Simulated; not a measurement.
System: SnS (Pnma, No. 62). Method: r²SCAN (plane waves, PAW).

Numerical settings: plane-wave cutoff 560 eV, 4×8×8 k mesh (along the axes of the cell as run), Fermi–Dirac smearing 0.01 eV, scalar-relativistic PAW data made under PBE.

Cell (relaxed at this level):

```
CELL_PARAMETERS angstrom
     11.33727     0.00000     0.00000
      0.00000     3.95539     0.00000
      0.00000     0.00000     4.55618
ATOMIC_POSITIONS crystal
  Sn 0.62074 0.25000 0.36395
  Sn 0.37926 0.75000 0.63605
  Sn 0.87926 0.75000 0.86395
  Sn 0.12074 0.25000 0.13605
  S  0.34811 0.25000 0.01249
  S  0.65189 0.75000 0.98751
  S  0.15189 0.75000 0.51249
  S  0.84811 0.25000 0.48751
```

Task: What does this level give for the band gap, smallest direct gap on the k points sampled and direct gap at Γ?

Result: 
- band gap: 1.22 eV
- smallest direct gap on the k points sampled: 1.55 eV
- direct gap at Γ: 1.77 eV

Note: for a layered or molecular solid the relaxed cell lies over 5 % above the published volume, where the minimum can be shallow; the cell comes from a level without a dispersion term, which matters for the spacing of layers, chains or molecules; the volume lies 5 % above that of the published cell.

Spin–orbit coupling is not included.

The program is a quantum-chemistry and plane-wave code.
